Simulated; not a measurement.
**H6P4: harmonic frequencies at the relaxed geometry**

At which frequencies does H6P4 vibrate? A script is to give harmonic frequencies at the relaxed geometry; the system is H6P4. SMILES: PPPP.

Computed with the Python package of the program. Level of theory: PBE/cc-pVDZ.

## (1) Starting point

Bond lengths: P1–P2 2.272 Å, P2–P3 2.268 Å, P3–P4 2.275 Å, P1–H5 1.414 Å, P1–H6 1.415 Å, P2–H7 1.415 Å, P3–H8 1.416 Å, P4–H9 1.414 Å, P4–H10 1.415 Å. Angles: P1–P2–P3 100.0°, P1–P2–H7 100.2°, P3–P2–H7 99.9°, P2–P1–H5 98.9°, P2–P1–H6 98.6°, H5–P1–H6 95.2°, P2–P3–P4 100.3°, P2–P3–H8 99.0°, P4–P3–H8 98.4°, P3–P4–H9 98.6°, P3–P4–H10 98.9°, H9–P4–H10 95.7°.

The script holds or builds the structure itself.

## (2) The code

Input file h6p4.py:

```python
'''Harmonic frequencies of H6P4 at its relaxed geometry.'''

import itertools
import logging
import sys

import dft
from ase import Atoms
from ase.data import atomic_numbers, covalent_radii
from ase.thermochemistry import IdealGasThermo
import numpy as np

logging.basicConfig(stream=sys.stdout, format='%(name)s: %(message)s')
log = logging.getLogger('h6p4')
log.setLevel(logging.INFO)

BASIS_SET = 'cc-pVDZ'
FUNCTIONAL = 'PBE'

GEOMETRY = '''
P     1.73200    1.35040   -0.22390
P     1.12470   -0.77910   -0.73310
P    -0.94720   -0.40740   -1.57870
P    -2.10370   -0.01500    0.34060
H     0.79070    1.60880    0.79910
H     2.80190    1.05970    0.65560
H     0.78060   -1.25520    0.55400
H    -1.34410   -1.74990   -1.78880
H    -1.39300    1.12270    0.78830
H    -1.44180   -0.93500    1.18700
'''


def main() -> None:
    system = dft.Crystal.molecule()
    for line in GEOMETRY.strip().splitlines():
        symbol, *xyz = line.split()
        system = system.atom(symbol, [float(v) for v in xyz])

    setup = (
        system.calculation()
        .basis(gaussian=BASIS_SET)
        .functional(FUNCTIONAL)
    )
    symbols = [site.symbol for site in system.cartesian_sites]
    start = np.array([site.position_ang for site in system.cartesian_sites], dtype=float)
    report = setup.relax(force_tolerance=0.003).run(threads=1, backend='cpu').report
    end = np.array(report['positions_ang'])

    # pairs closer than 1.2 times the sum of covalent radii, before or after
    radius = [covalent_radii[atomic_numbers[s]] for s in symbols]
    span = lambda where, i, j: np.linalg.norm(where[i] - where[j])
    bonded = [(i, j) for i, j in itertools.combinations(range(len(symbols)), 2) if min(span(start, i, j), span(end, i, j)) < 1.2 * (radius[i] + radius[j])]
    log.info('pair        before    after (A)')
    for i, j in bonded:
        print(f'{symbols[i]}{i}-{symbols[j]}{j}'.ljust(10), f'{span(start, i, j):8.4f} {span(end, i, j):8.4f}')

    # frequencies need a stationary point, so they are taken at the relaxed geometry
    minimum = dft.Crystal.molecule()
    for symbol, place in zip(symbols, end):
        minimum = minimum.atom(symbol, place.tolist())
    vibrating = (
        minimum.calculation()
        .basis(gaussian=BASIS_SET)
        .functional(FUNCTIONAL)
        .phonons(temperatures=(100, 500, 100))
    )
    vib = vibrating.run(threads=1, backend='cpu').report['vibrations']
    sums = vib['harmonic_sums']
    modes = [m['omega_inv_cm'] for m in sums['modes_at_gamma'] if m['rigid_motion'] == 'no']
    for number, w in enumerate(modes, start=1):
        log.info(f'mode {number:2d} {w:9.1f} 1/cm {w / 8065.544 * 1000:8.2f} meV')
    print('imaginary modes:', sum(w < 0 for w in modes), ' zero-point energy:', round(sums['zero_point_energy_ev'], 4), 'eV')
    # rigid rotor and ideal gas, symmetry number taken as one
    gas = IdealGasThermo(vib_energies=[w / 8065.544 for w in modes if w > 0], geometry='linear' if len(modes) == 3 * len(symbols) - 5 else 'nonlinear',
                         atoms=Atoms(symbols, positions=end), symmetrynumber=1, spin=0.0)
    log.info(f'H(298 K) - E = {gas.get_enthalpy(298.15, verbose=False):.4f} eV')
    log.info(f'S(298 K, 1 bar) = {96485.33 * gas.get_entropy(298.15, 1e5, verbose=False):.1f} J/(mol K) with symmetry number 1')


if __name__ == '__main__':
    main()
```

## (3) What the engine is handed

The package turns the script's settings into the engine's input (first run):

```yaml
crystal:
  periodic: [false, false, false]
  atoms:
    - { symbol: P, position_ang: [1.732, 1.3504, -0.2239] }
    - { symbol: P, position_ang: [1.1247, -0.7791, -0.7331] }
    - { symbol: P, position_ang: [-0.9472, -0.4074, -1.5787] }
    - { symbol: P, position_ang: [-2.1037, -0.015, 0.3406] }
    - { symbol: H, position_ang: [0.7907, 1.6088, 0.7991] }
    - { symbol: H, position_ang: [2.8019, 1.0597, 0.6556] }
    - { symbol: H, position_ang: [0.7806, -1.2552, 0.554] }
    - { symbol: H, position_ang: [-1.3441, -1.7499, -1.7888] }
    - { symbol: H, position_ang: [-1.393, 1.1227, 0.7883] }
    - { symbol: H, position_ang: [-1.4418, -0.935, 1.187] }
basis:
  gaussian:
    orbitals: cc-pVDZ
hamiltonian:
  xc: pbe
relax:
  f_tol: 0.003
```

## (4) Launch

Started as:

```sh
> python h6p4.py
```

The log of the run:

```text
h6p4: pair        before    after (A)
P0-P1        2.2722   2.2623
P0-H4        1.4140   1.4468
P0-H5        1.4152   1.4460
P1-P2        2.2685   2.2575
P1-H6        1.4148   1.4486
P2-P3        2.2749   2.2596
P2-H7        1.4156   1.4457
P3-H8        1.4142   1.4455
P3-H9        1.4145   1.4489
h6p4: mode  1      43.7 1/cm     5.41 meV
h6p4: mode  2     104.4 1/cm    12.95 meV
h6p4: mode  3     120.9 1/cm    14.99 meV
h6p4: mode  4     169.7 1/cm    21.04 meV
h6p4: mode  5     173.9 1/cm    21.56 meV
h6p4: mode  6     369.0 1/cm    45.75 meV
h6p4: mode  7     403.8 1/cm    50.06 meV
h6p4: mode  8     432.2 1/cm    53.59 meV
h6p4: mode  9     567.6 1/cm    70.37 meV
h6p4: mode 10     618.6 1/cm    76.69 meV
h6p4: mode 11     661.9 1/cm    82.07 meV
h6p4: mode 12     677.4 1/cm    83.98 meV
h6p4: mode 13     733.3 1/cm    90.92 meV
h6p4: mode 14     764.5 1/cm    94.78 meV
h6p4: mode 15     774.8 1/cm    96.07 meV
h6p4: mode 16     867.2 1/cm   107.52 meV
h6p4: mode 17    1049.3 1/cm   130.09 meV
h6p4: mode 18    1054.8 1/cm   130.78 meV
h6p4: mode 19    2273.1 1/cm   281.83 meV
h6p4: mode 20    2285.3 1/cm   283.34 meV
h6p4: mode 21    2301.6 1/cm   285.37 meV
h6p4: mode 22    2307.2 1/cm   286.05 meV
h6p4: mode 23    2319.6 1/cm   287.59 meV
h6p4: mode 24    2324.9 1/cm   288.25 meV
imaginary modes: 0  zero-point energy: 1.4505 eV
h6p4: H(298 K) - E = 1.6998 eV
h6p4: S(298 K, 1 bar) = 380.5 J/(mol K) with symmetry number 1
```

It took 4.3 min on 1 thread of Arm Neoverse V1, shared host; peak memory 0.28 GiB.

## (5) Inputs of later runs

The engine's inputs for the other runs:

Run 2, against run 1:

```diff
@@ -4,10 +4,10 @@
-    - { symbol: P, position_ang: [1.732, 1.3504, -0.2239] }
-    - { symbol: P, position_ang: [1.1247, -0.7791, -0.7331] }
-    - { symbol: P, position_ang: [-0.9472, -0.4074, -1.5787] }
-    - { symbol: P, position_ang: [-2.1037, -0.015, 0.3406] }
-    - { symbol: H, position_ang: [0.7907, 1.6088, 0.7991] }
-    - { symbol: H, position_ang: [2.8019, 1.0597, 0.6556] }
-    - { symbol: H, position_ang: [0.7806, -1.2552, 0.554] }
-    - { symbol: H, position_ang: [-1.3441, -1.7499, -1.7888] }
-    - { symbol: H, position_ang: [-1.393, 1.1227, 0.7883] }
-    - { symbol: H, position_ang: [-1.4418, -0.935, 1.187] }
+    - { symbol: P, position_ang: [1.6159118403599992, 1.387155999279646, -0.13991698469603828] }
+    - { symbol: P, position_ang: [1.190195732367124, -0.7332466986972306, -0.803731252808538] }
+    - { symbol: P, position_ang: [-0.9190406211617108, -0.3657180975085374, -1.5195255764619304] }
+    - { symbol: P, position_ang: [-2.281744642959528, -0.10122597952409576, 0.2634084045638575] }
+    - { symbol: H, position_ang: [1.0293860857231338, 1.3183119177277849, 1.1808866413652426] }
+    - { symbol: H, position_ang: [2.933974944162828, 1.056657962750328, 0.3545903157661781] }
+    - { symbol: H, position_ang: [0.9031105208055317, -1.3276555360811213, 0.48572744711305127] }
+    - { symbol: H, position_ang: [-1.2118884494573738, -1.7744491366977744, -1.6602045970216002] }
+    - { symbol: H, position_ang: [-1.8134448928322144, 1.2356110530523998, 0.5515683740943037] }
+    - { symbol: H, position_ang: [-1.4463605170077904, -0.6954414843014, 1.2872972280854742] }
@@ -19,2 +19,5 @@
-relax:
-  f_tol: 0.003
+phonons:
+  temperatures:
+    t_min: 100.0
+    t_max: 500.0
+    t_step: 100.0
```

## (6) Run by run

From the records of these 2 runs:

| run | kind of run | energy from run 2 (eV) | SCF cycles in all | CPU time (s) |
| --- | --- | --- | --- | --- |
| 1 | relaxation | 0.0001 | 121 | 84 |
| 2 | phonons | 0.0000 | 376 | 170 |

## (7) Path of the relaxation of run 1

Relaxation path:

```
step  energy from step 1 (eV)  largest force component (eV/Å)
   1                   0.0000                          1.3865
   2                  -0.1481                          0.4470
   3                  -0.2202                          0.1899
   4                  -0.2298                          0.1016
   5                  -0.2400                          0.0794
   6                  -0.2440                          0.0706
   7                  -0.2440                          0.1529
   8                  -0.2467                          0.0119
   9                  -0.2479                          0.1013
  10                  -0.2486                          0.0936
  11                  -0.2495                          0.0352
  12                  -0.2499                          0.0148
  13                  -0.2499                          0.0511
  14                  -0.2501                          0.0219
  15                  -0.2501                          0.0023
  16                  -0.2501                          0.0028
  17                  -0.2501                          0.0025
```

Step 1 is the start. Step 7 was tried and not accepted.

Before: Bond lengths: P1–P2 2.272 Å, P2–P3 2.268 Å, P3–P4 2.275 Å, P1–H5 1.414 Å, P1–H6 1.415 Å, P2–H7 1.415 Å, P3–H8 1.416 Å, P4–H9 1.414 Å, P4–H10 1.415 Å. Angles: P1–P2–P3 100.0°, P1–P2–H7 100.2°, P3–P2–H7 99.9°, P2–P1–H5 98.9°, P2–P1–H6 98.6°, H5–P1–H6 95.2°, P2–P3–P4 100.3°, P2–P3–H8 99.0°, P4–P3–H8 98.4°, P3–P4–H9 98.6°, P3–P4–H10 98.9°, H9–P4–H10 95.7°.

After: Bond lengths: P1–P2 2.262 Å, P2–P3 2.258 Å, P3–P4 2.260 Å, P1–H5 1.447 Å, P1–H6 1.446 Å, P2–H7 1.449 Å, P3–H8 1.446 Å, P4–H9 1.446 Å, P4–H10 1.449 Å. Angles: P1–P2–P3 96.7°, P1–P2–H7 99.2°, P3–P2–H7 99.4°, P2–P1–H5 98.5°, P2–P1–H6 93.3°, H5–P1–H6 92.7°, P2–P3–P4 109.4°, P2–P3–H8 93.5°, P4–P3–H8 93.9°, P3–P4–H9 94.0°, P3–P4–H10 99.3°, H9–P4–H10 93.0°.

## (8) Harmonic frequencies

Frequencies (cm⁻¹; negative: imaginary): 44, 104, 121, 170, 174, 369, 404, 432, 568, 619, 662, 677, 733, 764, 775, 867, 1049, 1055, 2273, 2285, 2302, 2307, 2320, 2325.

## (9) Results

| quantity | value |
| --- | --- |
| runs compared | 2 |
| moves of the relaxation of run 1 | 15 |
| energy gained in run 1 | 0.250 eV |
| last largest force component of run 1 | 0.0025 eV/Å |
| highest frequency | 2325 cm⁻¹ |
| imaginary modes | 0 |
| zero-point energy | 1.451 eV |

In words: Run 1: After 15 moves the largest shift is 0.536 Å, of atom 5 (H). All frequencies are real, so the geometry is a minimum. The values are harmonic; measured fundamentals also hold anharmonic shifts, mostly downward for stretches. Reading the output:
- The frequencies are harmonic and unscaled, in a modest basis.
- The entropy takes a symmetry number of 1; a symmetric molecule's is lower by R ln(sigma).
